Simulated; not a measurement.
Results of r²SCAN0 (plane waves, PAW) for rock-salt SrSe.

Run with plane-wave cutoff 520 eV, 8×8×8 k mesh, Fermi–Dirac smearing 0.01 eV, scalar-relativistic PAW data made under PBE.

The cell has the measured lattice: a = 6.234 Å, b = 6.234 Å, c = 6.234 Å, α = 90.00°, β = 90.00°, γ = 90.00°.

### Question
Give the computed band gap, smallest direct gap on the k points sampled and Γ–Γ gap.

### Answer

* **band gap**: 4.00 eV (on the SCF k mesh)
* **smallest direct gap on the k points sampled**: 4.67 eV
* **Γ–Γ gap**: 5.05 eV

Note: cell and atoms aren't relaxed at this level (pressure 0.6 GPa).

Spin–orbit coupling is not included.

Static lattice: no zero-point or thermal effects.
